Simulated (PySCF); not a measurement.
**One shape, several levels: CH2 (SMILES [CH2])**

We compute a comparison of 4 runs (U-r2SCAN/SBKJC, UB2PLYP/SBKJC, NEVPT2(4,4)/SBKJC, UCISD/SBKJC) of CH2. Input form: a Python script.

Program for the calculation: PySCF 2.14.0.

10 further runs of the same task are left out: 10 set aside as unsound or not needed.

### 1 Starting point

CH2: 3 atoms, total charge 0, spin state triplet. As SMILES, `[CH2]`. The C1–H3 distance was set to 1.593 Å, away from the relaxed value. At this shape a bond of the SMILES string is far longer than usual.

Bond lengths: C1–H2 1.062 Å. A long bond or contact: C1–H3 1.593 Å.

### 2 The energy at U-r2SCAN/SBKJC (core potential) (run 1)

Contents of input.py:

```python
from pyscf import gto, dft

mol = gto.Mole()
mol.atom = '''
C      1.127530    -0.087901     0.616686
H      1.859269     1.684474     1.207962
H     -1.341025    -0.993089    -0.848090
'''
mol.max_memory = 1860
mol.spin = 2
mol.unit = 'bohr'
mol.verbose = 3
mol.charge = 0
mol.basis = 'sbkjc'
mol.ecp = {'C': 'sbkjc'}
mol.build()

mf = dft.UKS(mol)
mf.xc = 'r2scan'
mf.conv_tol = 1e-10
mf.grids.level = 5
mf.kernel()
if not mf.converged:
    mf = mf.newton().run(mf.mo_coeff, mf.mo_occ)

energy = mf.e_tot
print('E(%s) = %.9f' % ('R2SCAN', energy))
```

Started as:

```
$ OMP_NUM_THREADS=1 python input.py
```

The log of the run:

```text
WARN: HOMO -0.0491747613722895 >= LUMO -0.102269859943949

converged SCF energy = -6.61307285568948  <S^2> = 2.0135971  2S+1 = 3.0090511
E(R2SCAN) = -6.613072856
```

Run time: 2.9 s. Hardware: 1 thread of Arm Neoverse V1, shared host; peak memory 0.17 GiB.

### 3 The energy at UB2PLYP/SBKJC (core potential) (run 2)

Contents of run.py:

```python
from pyscf import gto, dft, mp

molecule = gto.Mole()
molecule.atom = '''
C      0.596663    -0.046515     0.326336
H      0.983883     0.891385     0.639226
H     -0.709640    -0.525520    -0.448790
'''
molecule.ecp = {'C': 'sbkjc'}
molecule.basis = 'sbkjc'
molecule.max_memory = 1860
molecule.charge = 0
molecule.spin = 2
molecule.verbose = 4
molecule.build()

calc0 = dft.UKS(molecule, xc='0.53*HF + 0.47*B88, 0.73*LYP')
calc0.grids.level = 5
calc0.conv_tol = 1e-10
calc0.kernel()
if not calc0.converged:
    calc0 = calc0.newton().run(calc0.mo_coeff, calc0.mo_occ)

pt = mp.MP2(calc0).run()
e_final = calc0.e_tot + 0.27 * pt.e_corr
print('PT2 part  %.8f' % (0.27 * pt.e_corr))
print(f'total energy: {e_final:.8f} hartree')
```

Started as:

```
$ OMP_NUM_THREADS=1 python run.py
```

The log of the run:

```text
PySCF version 2.14.0

[INPUT] num. atoms = 3
[INPUT] num. electrons = 6
[INPUT] charge = 0
[INPUT] spin (= nelec alpha-beta = 2S) = 2
[INPUT] symmetry False subgroup None
[INPUT] Mole.unit = angstrom
[INPUT] Symbol           X                Y                Z      unit          X                Y                Z       unit  Magmom
[INPUT]  1 C      0.596663000000  -0.046515000000   0.326336000000 AA    1.127529658661  -0.087900610684   0.616685664586 Bohr   0.0
[INPUT]  2 H      0.983883000000   0.891385000000   0.639226000000 AA    1.859269408615   1.684473521545   1.207962071701 Bohr   0.0
[INPUT]  3 H     -0.709640000000  -0.525520000000  -0.448790000000 AA   -1.341025247036  -0.993088872981  -0.848090187444 Bohr   0.0

[... 43 lines left out ...]
WARN: HOMO -0.0190338752238473 >= LUMO -0.0822320277762609
[... 50 lines left out ...]
converged SCF energy = -6.54510604645554  <S^2> = 2.0171864  2S+1 = 3.0114358
[... 1 line left out ...]
******** <class 'pyscf.mp.ump2.UMP2'> ********
nocc = (np.int64(4), np.int64(2)), nmo = (12, 12)
E(UMP2) = -6.6174274185168  E_corr = -0.0723213720612626
E(SCS-UMP2) = -6.62150949151615  E_corr = -0.0764034450606179
E_corr(same-spin) = -0.0119794631687276
E_corr(oppo-spin) = -0.060341908892535
PT2 part  -0.01952677
total energy: -6.56463282 hartree
```

Wall time 2.2 s (1 thread of Arm Neoverse V1, shared host); peak memory 0.16 GiB.

### 4 A single-point energy at NEVPT2(4,4)/SBKJC (core potential) (run 3)

Contents of mol.xyz:

```xyz
3

C      0.596663    -0.046515     0.326336
H      0.983883     0.891385     0.639226
H     -0.709640    -0.525520    -0.448790
```

Contents of job.py:

```python
import numpy
from pyscf import gto, scf, mp, mcscf, mrpt

mol = gto.M(
    atom='mol.xyz',
    spin=2,
    max_memory=1860,
    verbose=3,
    charge=0,
    basis='sbkjc',
    ecp={'C': 'sbkjc'},
)

mf = mol.ROHF()
mf.conv_tol = 1e-10
mf.kernel()
if not mf.converged:
    mf = mf.newton().run(mf.mo_coeff, mf.mo_occ)

pt = mp.MP2(scf.addons.convert_to_uhf(mf)).run()
noons, natorbs = mcscf.addons.make_natural_orbitals(pt)
print('natural occupations', numpy.round(noons[:40], 4))
cas = mcscf.CASSCF(mf, 4, 4)
cas.fix_spin_(ss=2.0)
cas.natorb = True
cas.kernel(natorbs)
e_pt2 = mrpt.NEVPT(cas).kernel()
e_tot = cas.e_tot + e_pt2
print('Final energy', e_tot)
```

Started as:

```
$ OMP_NUM_THREADS=1 python job.py
```

The log of the run:

```text
converged SCF energy = -6.44069790028055
E(UMP2) = -6.49661248468929  E_corr = -0.0559145844087449
E(SCS-UMP2) = -6.49987468276096  E_corr = -0.0591767824804174
natural occupations [1.9874e+00 1.9686e+00 9.9590e-01 9.9490e-01 2.8000e-02 1.0500e-02
 5.8000e-03 4.1000e-03 2.3000e-03 1.8000e-03 4.0000e-04 4.0000e-04]
CASSCF energy = -6.47915361446582
CASCI E = -6.47915361446582  E(CI) = -4.54971116796991  S^2 = 2.0000000
Sr    (-1)',   E = -0.00584617485906
Si    (+1)',   E = -0.00044208907850
Sijrs (0)  ,   E = -0.00841967022719
Sijr  (+1) ,   E = -0.00127688032519
Srsi  (-1) ,   E = -0.00719956833789
Srs   (-2) ,   E = -0.00453456082616
Sij   (+2) ,   E = -0.00044998787879
Sir   (0)' ,   E = -0.00554759844568
Nevpt2 Energy = -0.033716529978460
Final energy -6.512870144444277
```

It took 1.1 s on 1 thread of Arm Neoverse V1, shared host; peak memory 0.12 GiB.

### 5 A single-point energy at UCISD/SBKJC (core potential) (run 4)

Contents of run.py:

```python
from pyscf import gto, scf, ci

mol = gto.Mole()
mol.atom = '''
C      1.127530    -0.087901     0.616686
H      1.859269     1.684474     1.207962
H     -1.341025    -0.993089    -0.848090
'''
mol.spin = 2
mol.charge = 0
mol.verbose = 3
mol.ecp = {'C': 'sbkjc'}
mol.unit = 'bohr'
mol.max_memory = 1860
mol.basis = 'sbkjc'
mol.build()

hf = scf.UHF(mol)
hf.conv_tol = 1e-10
hf.kernel()
if not hf.converged:
    hf = hf.newton().run(hf.mo_coeff, hf.mo_occ)

cisd = ci.CISD(hf)
cisd.kernel()
energy = cisd.e_tot
print(f'total energy: {energy:.8f} hartree')
```

Started as:

```
$ OMP_NUM_THREADS=1 python run.py
```

The log of the run:

```text
WARN: HOMO 0.0303320852290314 >= LUMO -0.0492959903699732

converged SCF energy = -6.44826493902425  <S^2> = 2.1613624  2S+1 = 3.1057124
E(UCISD) = -6.521110140368489  E_corr = -0.07284520134424244
total energy: -6.52111014 hartree
```

Wall time 0.78 s (1 thread of Arm Neoverse V1, shared host); peak memory 0.12 GiB.

### 6 All runs side by side

| run | level | frozen core orbitals | integration grid | energy (Eh) | dipole moment (D) of the reference | HOMO energy (eV) | LUMO energy (eV) | wall time |
| --- | --- | --- | --- | --- | --- | --- | --- | --- |
| 1 | U-r2SCAN/SBKJC (core potential) | – | 5 | -6.613073 | 0.80 | -6.10 | -2.28 | 2.9 s |
| 2 | UB2PLYP/SBKJC (core potential) | 0 | 5 | -6.564633 | 0.83 | -8.57 | -0.47 | 2.2 s |
| 3 | NEVPT2(4,4)/SBKJC (core potential) | – | – | -6.512870 | 0.75 | – | – | 1.1 s |
| 4 | UCISD/SBKJC (core potential) | 0 | – | -6.521110 | 0.64 | -11.43 | 2.68 | 0.78 s |

### 7 What came out

```
                                                         quantity        value
                                              run 4: total energy  -6.52111 Eh
                      run 4: dipole moment (Hartree–Fock density)       0.64 D
run 4: HOMO energy (Hartree–Fock orbitals) (highest over α and β)    -11.43 eV
 run 4: LUMO energy (Hartree–Fock orbitals) (lowest over α and β)      2.68 eV
                                        run 4: correlation energy    -72.8 mEh
                         run 4: ⟨S²⟩ of the reference determinant        2.161
```

**Reading.** Totals of different functionals can't be ranked against each other. Spin contamination of the reference: run 4 ⟨S²⟩ = 2.16. All runs together took 6.9 s, the longest 2.9 s.
